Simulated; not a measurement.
Pulling on the S1–O2 bond in SO (multiplicity 3 held). Energies count from the point at 1.490 Å.


Signs of static correlation in cc-pV(T+d)Z, from runs.

| R (Å) | T1 of restricted CCSD | ⟨S²⟩ of UHF | largest double amplitude of restricted CCSD |
|---|---|---|---|
| 1.192 | 0.019 | 2.026 | 0.036 |
| 1.341 | 0.024 | 2.039 | 0.051 |
| 1.490 | 0.029 | 2.054 | 0.072 |
| 1.639 | 0.037 | 2.053 | 0.096 |
| 1.788 | 0.082 | 2.063 | 0.118 |
| 2.011 | … | 2.486 | 0.160 |
| 2.235 | 0.037 | 2.797 | 0.194 |
| 2.607 | 0.057 | 2.970 | 0.252 |
| 2.980 | 0.162 | 3.018 | … |
| 3.427 | 0.052 | 3.039 | 0.469 |
| 4.023 | 0.047 | 3.039 | 0.621 |
| 4.768 | 0.123 | 3.039 | 0.207 |
| 5.960 | 0.120 | 3.039 | 0.216 |

Problem. Fill in the missing entries.

Solution. 
- 2.011, T1 of restricted CCSD: 0.029
- 2.980, largest double amplitude of restricted CCSD: 0.380

Doubts at one or more of the structures used: a restricted determinant that unrestricted orbitals would lower (RO-CCSD(T)/cc-pV(T+d)Z); T1 above 0.05 (RO-CCSD(T)/cc-pV(T+d)Z, U-CCSD(T)/cc-pV(T+d)Z); other coupled-cluster roots lie near (RO-CCSD(T)/cc-pV(T+d)Z); a spin-contaminated determinant (U-CCSD(T)/cc-pV(T+d)Z); the program's own flag: large difference (U-CCSD(T)/cc-pV(T+d)Z).
